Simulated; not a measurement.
Atom: As, net charge 0, quartet state.

Basis-set convergence of Hartree-Fock and CCSD(T) correlation energies (hartree) with the program. Valence correlation only, unless marked. UHF or UKS for open shells. Spin-orbit coupling is left out. The frozen core is the preceding noble-gas configuration, with the filled d and f shells of earlier blocks. No relativistic terms.

```tsv
basis	functions	E(HF)	E(corr, CCSD(T))
aug-cc-pVDZ	36	-2234.16833	-0.07349
aug-cc-pVTZ	59	-2234.23721	-0.08965
aug-cc-pVQZ	93	-2234.23957	-0.09308
```

Extrapolating the two largest sets (X = 3 and 4) as X^-3: E(corr) = (64·(-0.09308) - 27·(-0.08965))/37 = -0.0956 Eh, an estimate of the basis-set limit. The largest set recovers 97.4 % of it, the smallest 76.9 %.
